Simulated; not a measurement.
The gradient vanishes at this geometry of [C2H3]+.

```xyz
5

C      0.6286    -0.1680    -0.0809
C     -0.5949    -0.1942    -0.1956
H      1.7108    -0.1433     0.0222
H     -0.0669     0.7209     0.5501
H     -1.6775    -0.2152    -0.2958
```
Charge +1, spin multiplicity 1.

Q: Minimum or saddle, according to PBE/def2-TZVP, restricted as run?

A: Minimum. Modes (cm⁻¹): 527, 593, 741, 888, 1171, 1928 (the lowest ones).
